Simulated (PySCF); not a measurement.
Choosing a molecule for a target property.

All species are isolated and taken at one optimised geometry, non-relativistic unless stated; the electronic structure was computed with PySCF and density fitting.

Dipoles, sizes and rotational constants follow the conformer. The torsions of the flexible species, by atom-mapped SMILES:
- `[SiH3:1][CH2:2][CH2:3][Br:4]`: Si1–C2–C3–Br4 180°
- `[NH2:1][SiH2:2][SiH3:3]`: H–N1–Si2–Si3 167°, H–N1–Si2–Si3 -51°
- `[F:1][CH:2]([F:3])[C:4]([F:5])([F:6])[C:7]([F:8])([F:9])[F:10]`: F1–C2–C4–F5 62°, C2–C4–C7–F8 -60°

Question: Wanted: dipole moment between 1.5 D and 2 D (B3LYP/def2-SVPD) and lowest singlet excitation below 7 eV (TDDFT B3LYP/def2-SVPD), at PBE0-D3(BJ)/def2-SVP geometries. Which candidate meets both?
A. `CCl` (CH3Cl)
B. `N[SiH2][SiH3]` (H7NSi2)
C. `[SiH3]CCBr` (C2H7BrSi)
D. `[H][Si](C)(C)Br` (C2H7BrSi)
E. `CC(C)=[Se]` (C3H6Se)

Answer: C. Computed values:
```csv
species,dipole moment,lowest singlet excitation
N[SiH2][SiH3] (H7NSi2),1.36 D,5.69 eV
[SiH3]CCBr (C2H7BrSi),1.67 D,5.84 eV
CCl (CH3Cl),1.93 D,7.16 eV
[H][Si](C)(C)Br (C2H7BrSi),2.29 D,6.79 eV
CC(C)=[Se] (C3H6Se),2.88 D,2.14 eV
```

Question: Wanted: HOMO energy below -9 eV (B3LYP/def2-SVPD) and static isotropic polarisability below 67 au (B3LYP/def2-SVPD), at PBE0-D3(BJ)/def2-SVP geometries. Which candidate meets both?
A. `CCl` (CH3Cl)
B. `FC(F)(C(F)(F)F)C(F)F` (C3HF7)
C. `[SiH3]CCBr` (C2H7BrSi)
D. `C[SiH](C)Br` (C2H7BrSi)
E. `CO[Se]OC` (C2H6O2Se)
F. `N[SiH2][SiH3]` (H7NSi2)

Answer: B. Computed values:
```csv
species,HOMO energy,static isotropic polarisability
FC(F)(C(F)(F)F)C(F)F (C3HF7),-10.21 eV,43.9 au
CCl (CH3Cl),-8.28 eV,29.5 au
C[SiH](C)Br (C2H7BrSi),-7.84 eV,74.6 au
[SiH3]CCBr (C2H7BrSi),-7.65 eV,78.8 au
N[SiH2][SiH3] (H7NSi2),-7.15 eV,69.4 au
CO[Se]OC (C2H6O2Se),-6.28 eV,64.9 au
```

Question: Wanted: vertical ionisation energy above 9 eV (ΔSCF B3LYP/def2-SVPD) and smallest rotational constant below 2 GHz (PBE0-D3(BJ)/def2-SVP), at PBE0-D3(BJ)/def2-SVP geometries. Which candidate meets both?
A. `N[SiH2][SiH3]` (H7NSi2)
B. `[SiH3]CCBr` (C2H7BrSi)
C. `[Se]=C(C)C` (C3H6Se)
D. `CCl` (CH3Cl)

Answer: B. Computed values:
```csv
species,vertical ionisation energy,smallest rotational constant
[Se]=C(C)C (C3H6Se),8.22 eV,2.322 GHz
N[SiH2][SiH3] (H7NSi2),9.41 eV,2.905 GHz
[SiH3]CCBr (C2H7BrSi),10.08 eV,0.941 GHz
CCl (CH3Cl),11.36 eV,13.370 GHz
```

Question: Wanted: electronic spatial extent ⟨r²⟩ about the centre of nuclear charge below 500 bohr² (B3LYP/def2-SVPD) and HOMO–LUMO gap below 7.4 eV (B3LYP/def2-SVPD), at PBE0-D3(BJ)/def2-SVP geometries. Which candidate meets both?
A. `[H][Si](C)(C)Br` (C2H7BrSi)
B. `CCl` (CH3Cl)
C. `[SiH3]CCBr` (C2H7BrSi)
D. `CC(C)=[Se]` (C3H6Se)
E. `FC(F)C(F)(F)C(F)(F)F` (C3HF7)
F. `N[SiH2][SiH3]` (H7NSi2)

Answer: F. Computed values:
| species | electronic spatial extent ⟨r²⟩ about the centre of nuclear charge | HOMO–LUMO gap |
| --- | --- | --- |
| CCl (CH3Cl) | 132 bohr² | 8.36 eV |
| N[SiH2][SiH3] (H7NSi2) | 476 bohr² | 6.78 eV |
| CC(C)=[Se] (C3H6Se) | 536 bohr² | 3.39 eV |
| [H][Si](C)(C)Br (C2H7BrSi) | 774 bohr² | 7.87 eV |
| FC(F)C(F)(F)C(F)(F)F (C3HF7) | 1107 bohr² | 10.41 eV |
| [SiH3]CCBr (C2H7BrSi) | 1132 bohr² | 6.97 eV |

Wall times with 5 to 11 atoms in the input: PBE0-D3(BJ)/def2-SVP geometry optimisation (4 runs), 3.5 to 28 s each; TDDFT B3LYP/def2-SVPD (7 runs), 3.1 s to 2 min each. They ran on one thread of Arm Neoverse V1 or Arm Neoverse V2 (where recorded). Each time covers all that its run computed. Some hosts were shared with other jobs.
